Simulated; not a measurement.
Input for the program: R-CCSD(T)/aug-cc-pVDZ on CH4O (SMILES CO) with ghost functions, monomers drawn apart or pushed together.

Input:
```yaml
crystal:
  periodic: [false, false, false]
  atoms:
    - {symbol: C, position_ang: [0.35853575, 0.16298579, -0.04924378]}
    - {symbol: O, position_ang: [0.30316989, -1.01430710, 0.74658696]}
    - {symbol: H, position_ang: [0.23727688, -0.05768253, -1.11469419]}
    - {symbol: H, position_ang: [1.34422351, 0.59901340, 0.10437426]}
    - {symbol: H, position_ang: [-0.39573701, 0.89756779, 0.25229461]}
    - {symbol: H, position_ang: [-0.56022166, -1.42439580, 0.63417151]}
basis:
  gaussian:
    orbitals: aug-cc-pVDZ
    ghost_atoms:
      - {symbol: Ge, position_ang: [-0.14990976, 0.15004048, 4.19335314]}
      - {symbol: H, position_ang: [0.04497793, -1.36641115, 4.30337984]}
      - {symbol: H, position_ang: [-1.38482036, 0.46533756, 3.33431075]}
      - {symbol: H, position_ang: [1.09201613, 0.81684015, 3.59034356]}
      - {symbol: H, position_ang: [-0.38908796, 0.72614012, 5.60330662]}
magnetization: {spin_polarized: false}
correlation: {method: ccsd_t, electrons: outside_noble_gas}
scf: {lower_state_search: off}
```

The head of its log:

```
Functional definition: HF
[...]
these checks for a lower state are left out or cut short: stability, starts, cluster_reference, orbital_swaps, neighbouring_geometries, increment
integrals: 0.41 GiB planned
1322 factors; integrals over basis functions are off by at most 1.0e-3 eV
mean field: 0.34 GiB planned
mean field evaluation 1: about -3129.0713 eV, gradient 3.0e1 eV
mean field evaluation 2: about -3129.0714 eV, gradient 3.0e1 eV
mean field evaluation 4: about -3130.9650 eV, gradient 2.7e0 eV
mean field evaluation 8: about -3130.9864 eV, gradient 1.0e-4 eV
mean field -3130.98639285 eV, -115.0616276785 hartree, gradient 1.1e-6 eV, S^2 0.000000; 0 other end points of the search recorded, 0 dependent functions left out
2 core orbitals not correlated
reference -3130.98639285 eV, -115.0616276785 hartree; 7, 7 occupied and 145, 145 virtual orbitals, 1322 factors
```

Problem. Predict the final total energy.

Solution. -115.4559 hartree (reference determinant -115.0616, T1 diagnostic 0.011).
